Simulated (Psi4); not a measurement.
# A workflow on H2S2

We compute a single-point energy (PBE/3-21G), then a saddle-point search (PBE/3-21G), then vibrational wavenumbers (PBE/3-21G), then the intrinsic reaction coordinate (PBE/3-21G) of H2S2. 

Program for the calculation: Psi4 1.11.

## (1) The molecule

The species is H2S2 (4 atoms), typed as a singlet with charge 0. The coordinates come from a GFN2-xTB relaxation.

Bond lengths: S1–S2 2.045 Å, S1–H3 1.340 Å, S2–H4 1.340 Å. Angles: S1–S2–H4 98.2°, S2–S1–H3 98.1°.

## (2) A single-point energy at PBE/3-21G (density fitting) (run 1)

The input, job.inp:

```
memory 1600 MB

molecule m {
  0 1
  S
  S 1 2.045302
  H 1 1.339774 2 98.09434
  H 2 1.339902 1 98.16985 3 -95.97179
  symmetry c1
}

set basis 3-21G
set reference rks

E, wfn = energy("pbe", return_wfn=True)
print_variables()
```

Run with:

```
psi4 -i job.inp -o job.out -n 1
```

job.out:

```text
Psi4 1.11 release

   => Loading Basis Set <=

    Name: 3-21G
    Role: ORBITAL
    Keyword: BASIS

         ---------------------------------------------------------
                                   SCF
                              RKS Reference
                        1 Threads,   1525 MiB Core
         ---------------------------------------------------------

  ==> Geometry <==

    Molecular point group: c1
    Full point group: C1

    Geometry (in Angstrom), charge = 0, multiplicity = 1:

[... 140 lines left out ...]
                           Total Energy        Delta E     RMS |[F,P]|
[... 4 lines left out ...]
   @DF-RKS iter   3:  -793.22976122637056   -6.83071e-02   7.06372e-04 DIIS/ADIIS
[... 3 lines left out ...]
   @DF-RKS iter   7:  -793.23023585068643   -5.42525e-09   7.16462e-07 DIIS
[... 37 lines left out ...]
    Nuclear Repulsion Energy =             85.5583542301556861
[... 3 lines left out ...]
    Empirical Dispersion Energy =           0.0000000000000000
[... 17 lines left out ...]
 Dipole Y            :         -0.5727822            1.0791211            0.5063390
[... 25 lines left out ...]
  "SCF TOTAL ENERGY"            =>    -793.230235850686
[... 5 lines left out ...]
  Array Variable Map:
  ----------------------------------------------------------------------------
  "CURRENT DIPOLE"              =>       0.562219388182 ... -0.000234960941 1 by 3
  "SCF DIPOLE"                  =>       0.562219388182 ... -0.000234960941 1 by 3
  "SCF TOTAL ENERGIES"          =>    -793.233621841021 ... -793.230235850686 1 by 8

    Psi4 run time: 0:00:01.45
```

It took 2.5 s on 1 thread of Intel Xeon Platinum 8488C (Sapphire Rapids), shared host; peak memory 0.26 GiB.

## (3) A transition-state search at PBE/3-21G (density fitting, full hess every 0) (run 2)

The input, h2s2.inp:

```
memory 1600 mb

molecule mol {
  0 1
  S
  S 1 R2
  H 1 R3 2 A3
  H 2 R4 1 A4 3 D4

  R2 = 2.045302
  R3 = 1.339774
  A3 = 98.09434
  R4 = 1.339902
  A4 = 98.16985
  D4 = -35.9718
  symmetry c1
}

set basis 3-21G
set opt_type ts
set full_hess_every 0
set geom_maxiter 40

e_tot, wfn = opt('pbe', return_wfn=True)
print_variables()
```

Run with:

```
psi4 h2s2.inp h2s2.out -n 1
```

h2s2.out:

```text
Psi4 1.11 release

gradient() will perform analytic gradient computation.

   => Loading Basis Set <=

    Name: 3-21G
    Role: ORBITAL
    Keyword: BASIS

         ---------------------------------------------------------
                                   SCF
                              RKS Reference
                        1 Threads,   1525 MiB Core
         ---------------------------------------------------------

  ==> Geometry <==

    Molecular point group: c1
    Full point group: C1

    Geometry (in Angstrom), charge = 0, multiplicity = 1:

[... 567 lines left out ...]
   @DF-RKS iter   8:  -793.21949112240918   -7.00197e-10   9.02814e-08 DIIS
[... 749 lines left out ...]
  @DF-RKS Final Energy:  -793.21960344956301
[... 741 lines left out ...]
    DFT Exchange-Correlation Energy =     -51.6726831562543865
[... 752 lines left out ...]
 Dipole X            :         -0.3893217            0.7073923            0.3180707
[... 738 lines left out ...]
 Dipole Z            :         -0.0018561            0.0016037           -0.0002524
[... 1106 lines left out ...]
    Final Occupation by Irrep:
[... 944 lines left out ...]
  "SCF TOTAL ENERGY"            =>    -793.239133837500
[... 5 lines left out ...]
  Array Variable Map:
  ----------------------------------------------------------------------------
  "CURRENT DIPOLE"              =>      -0.001542690389 ... 0.000000035152 1 by 3
  "CURRENT GRADIENT"            =>       0.000023471574 ... 0.000009051115 4 by 3
  "DFT TOTAL GRADIENT"          =>       0.000023471574 ... 0.000009051115 4 by 3
  "SCF DIPOLE"                  =>      -0.001542690389 ... 0.000000035152 1 by 3
  "SCF TOTAL ENERGIES"          =>    -793.239332074492 ... -793.239133837500 1 by 8
  "SCF TOTAL GRADIENT"          =>       0.000023471574 ... 0.000009051115 4 by 3

    Psi4 run time: 0:00:40.41

[set-up sections that repeat, and orbital energies of the middle runs, are left out above]
```

The script printed:

```text
Warning: thermodynamics relations excluded imaginary frequencies: ['554.9140i' '495.2081i' '219.6835i' '205.0348i']
Warning: used thermodynamics relations inappropriate for low-frequency modes: ['618.6344']
Optimizer: Optimization complete!
```

Run time: 42 s. Hardware: 1 thread of Intel Xeon Platinum 8488C (Sapphire Rapids), shared host; peak memory 0.3 GiB.

The path in brief:

| step | energy from the first frame kept (eV) | largest force (eV/Å) |
| --- | --- | --- |
| 0 | 0.0000 | 4.5544 |
| 1 | -0.3930 | 2.4785 |
| 2 | -0.5536 | 0.8206 |
| 3 | -0.5463 | 0.3698 |
| 4 | -0.5344 | 0.0448 |
| 5 | -0.5343 | 0.0275 |
| 6 | -0.5343 | 0.0072 |

After the run. Bond lengths: S1–S2 2.349 Å, S1–H3 1.390 Å, S2–H4 1.390 Å. Angles: S1–S2–H4 95.4°, S2–S1–H3 95.4°.

## (4) Vibrational wavenumbers at PBE/3-21G (density fitting) (run 3)

The input, h2s2.in:

```
memory 1600 MB

molecule {
  0 1
  S     -0.438438    -0.609151    -1.010423
  S     -0.432846     0.802476     0.866594
  H      0.773924    -1.222929    -0.716860
  H      0.782165     0.349606     1.367978
  symmetry c1
}

set basis 3-21G
set rotational_symmetry_number 2

E, wfn = freq('pbe', return_wfn=True)
```

Run with:

```
psi4 -i h2s2.in -o h2s2.out -n 1
```

h2s2.out:

```text
Psi4 1.11 release

         ----------------------------------------------------------
                                   FINDIF
         ----------------------------------------------------------

[... 463 lines left out ...]
  @DF-RKS Final Energy:  -793.23913373484072
[... 540 lines left out ...]
    Final Occupation by Irrep:
[... 539 lines left out ...]
  Energy and wave function converged.
[... 561 lines left out ...]
   @DF-RKS iter   8:  -793.23913343223751   -2.42494e-10   7.74726e-08 DIIS
[... 561 lines left out ...]
   @DF-RKS iter   6:  -793.23913171264201    2.22069e-08   1.76006e-05 DIIS
[... 545 lines left out ...]
   @DF-RKS iter   3:  -793.23845179045679   -8.62344e-02   8.14538e-04 ADIIS/DIIS
[... 570 lines left out ...]
    Translational S                         38.478 [cal/(mol K)]      160.990 [J/(mol K)]       0.06131796 [mEh/K] (mol. weight = 65.9598 [u], P = 101325.00 [Pa])
[... 49 lines left out ...]
  Gibbs free energy, G = H - T * S
    Electronic contrib to G beyond E_e       0.000 [kcal/mol]        0.000 [kJ/mol]       0.00000000 [Eh]
    Translational contrib to G              -9.991 [kcal/mol]      -41.802 [kJ/mol]      -0.01592149 [Eh]
    Rotational contrib to G                 -5.238 [kcal/mol]      -21.915 [kJ/mol]      -0.00834683 [Eh]
    Vibrational contrib to G                 9.483 [kcal/mol]       39.676 [kJ/mol]       0.01511185 [Eh]
  Correction G                              -5.746 [kcal/mol]      -24.040 [kJ/mol]      -0.00915647 [Eh]
  Total G, Gibbs energy at  298.15 [K]                                                 -793.24829030 [Eh]
  *** Absolute Gibbs energy, not a free energy of formation ***

    Psi4 run time: 0:00:31.82

[set-up sections that repeat, and orbital energies of the middle runs, are left out above]
```

On the terminal:

```text
Warning: thermodynamics relations excluded imaginary frequencies: ['381.4416i']
Warning: used thermodynamics relations inappropriate for low-frequency modes: ['409.2083']
```

Wall time 33 s (1 thread of Intel Xeon Platinum 8488C (Sapphire Rapids), shared host); peak memory 0.28 GiB.

## (5) A reaction path at PBE/3-21G (density fitting, full hess every 0, irc direction backward, irc points 6, irc step size 0.3) (run 4)

The input, h2s2.sdf:

```

     RDKit          3D

  4  3  0  0  0  0  0  0  0  0999 V2000
   -0.4384   -0.6092   -1.0104 S   0  0  0  0  0  0  0  0  0  0  0  0
   -0.4328    0.8025    0.8666 S   0  0  0  0  0  0  0  0  0  0  0  0
    0.7739   -1.2229   -0.7169 H   0  0  0  0  0  0  0  0  0  0  0  0
    0.7822    0.3496    1.3680 H   0  0  0  0  0  0  0  0  0  0  0  0
  2  1  1  0
  3  1  1  0
  4  2  1  0
M  END
$$$$
```

The input, run.py:

```python
import psi4
from rdkit import Chem

psi4.set_memory('1600 MB')
psi4.set_num_threads(1)
psi4.core.set_output_file('run.log', False)

rd = Chem.SDMolSupplier('h2s2.sdf', removeHs=False, sanitize=False)[0]
xyz = rd.GetConformer().GetPositions()
atoms = '\n'.join(f'{a.GetSymbol()} {x:.4f} {y:.4f} {z:.4f}' for a, (x, y, z) in zip(rd.GetAtoms(), xyz))
molecule = psi4.geometry('0 1\n' + atoms + '\nsymmetry c1')

options = {'reference': 'rks', 'opt_type': 'irc', 'irc_points': 6, 'irc_step_size': 0.3, 'full_hess_every': 0, 'geom_maxiter': 90, 'irc_direction': 'backward', 'g_convergence': 'gau_loose'}
psi4.set_options(options)

e = psi4.optimize('pbe/3-21G')
print('E =', round(e, 9))
print(molecule.to_string(dtype='xyz', units='Angstrom'))
```

Run with:

```
python run.py
```

run.log:

```text
Psi4 1.11 release

gradient() will perform analytic gradient computation.

   => Loading Basis Set <=

    Name: 3-21G
    Role: ORBITAL
    Keyword: BASIS

         ---------------------------------------------------------
                                   SCF
                              RKS Reference
                        1 Threads,   1525 MiB Core
         ---------------------------------------------------------

  ==> Geometry <==

    Molecular point group: c1
    Full point group: C1

    Geometry (in Bohr), charge = 0, multiplicity = 1:

[... 547 lines left out ...]
    Weights Tolerance      =       1.00E-15
[... 617 lines left out ...]
 Dipole Y            :          0.5771732           -0.9682712           -0.3910979
[... 717 lines left out ...]
    Empirical Dispersion Energy =           0.0000000000000000
[... 951 lines left out ...]
   @DF-RKS iter   4:  -793.23938718710167   -2.12934e-08   3.79356e-06 DIIS
[... 763 lines left out ...]
 Dipole Z            :         -0.5858673            0.8731290            0.2872617
[... 906 lines left out ...]
  @DF-RKS Final Energy:  -793.24253350684648
[... 889 lines left out ...]
	  Convergence Criteria                              o    2.50e-03 *    1.70e-03 *    1.00e-02 *    6.70e-03 *
[... 4 lines left out ...]
Next Geometry in Ang
	Fragment 1 (Ang)

	    S   0.1782316332  -0.4761212307  -1.0461020926
	    S  -0.1092071683   0.4458002528   1.0687122556
	    H   0.9623177060  -1.5479634417  -0.6281509198
	    H   1.2476072288   0.5768723858   1.3518584257

    Final optimized geometry and variables:
    Molecular point group: c1
    Full point group: C1

    Geometry (in Angstrom), charge = 0, multiplicity = 1:

    S            0.178248230473    -0.476095382984    -1.046408628291
    S           -0.109320970132     0.445860409401     1.068996646664
    H            0.962304688757    -1.548434405594    -0.628418231539
    H            1.247717450560     0.577257345363     1.352147882094

[set-up sections that repeat, and orbital energies of the middle runs, are left out above]
```

Standard output:

```text
Some dependencies such as QCElemental have not yet finished migration to pydantic v2. If issues are encountered please downgrade pydantic or upgrade QCElemental as appropriate
`print_trajectory_xyz_file` is deprecated. Please use `write_trajectory`
Warning: thermodynamics relations excluded imaginary frequencies: ['381.6854i']
Warning: used thermodynamics relations inappropriate for low-frequency modes: ['409.1794']
Optimizer: Optimization complete!
E = -793.245420915
4
0 1 H2S2
S                     0.178248230473    -0.476095382984    -1.046408628291
S                    -0.109320970132     0.445860409401     1.068996646664
H                     0.962304688757    -1.548434405594    -0.628418231539
H                     1.247717450560     0.577257345363     1.352147882094
```

It took 39 s on 1 thread of Intel Xeon Platinum 8488C (Sapphire Rapids), shared host; peak memory 0.33 GiB.

Steps, from the record of the run:

| step | energy from the first frame kept (eV) | largest force (eV/Å) |
| --- | --- | --- |
| 0 | 0.0000 | 0.0084 |
| 1 | -0.0069 | 0.0702 |
| 2 | -0.0069 | 0.0671 |
| 3 | -0.0263 | 0.1297 |
| 4 | -0.0263 | 0.1285 |
| 5 | -0.0559 | 0.1862 |
| 6 | -0.0560 | 0.1829 |
| 7 | -0.0925 | 0.2277 |
| 8 | -0.0925 | 0.2248 |
| 9 | -0.1322 | 0.2531 |
| 10 | -0.1322 | 0.2489 |
| 11 | -0.1711 | 0.2532 |

## (6) Summary of results

| quantity | value |
| --- | --- |
| run 1, PBE/3-21G: total energy | -793.23024 Eh |
| run 1, PBE/3-21G: dipole moment | 1.92 D |
| run 1, PBE/3-21G: HOMO energy | -6.30 eV |
| run 1, PBE/3-21G: LUMO energy | -1.99 eV |
| run 1, PBE/3-21G: HOMO–LUMO gap | 4.31 eV |
| run 2, PBE/3-21G: total energy at the end | -793.23913 Eh |
| run 2, PBE/3-21G: dipole moment | 2.58 D |
| run 2, PBE/3-21G: HOMO energy | -5.57 eV |
| run 2, PBE/3-21G: LUMO energy | -3.84 eV |
| run 2, PBE/3-21G: HOMO–LUMO gap | 1.72 eV |
| run 3, PBE/3-21G: lowest harmonic wavenumber | 381i cm⁻¹ (imaginary) |
| run 3, PBE/3-21G: highest harmonic wavenumber | 2398 cm⁻¹ |
| run 4, PBE/3-21G: total energy at the end | -793.24542 Eh |
| run 4, PBE/3-21G: dipole moment | 2.29 D |
| run 4, PBE/3-21G: HOMO energy | -5.95 eV |
| run 4, PBE/3-21G: LUMO energy | -3.73 eV |
| run 4, PBE/3-21G: HOMO–LUMO gap | 2.22 eV |

What this shows: 1 mode is imaginary (lowest 381i cm⁻¹): a first-order saddle point.
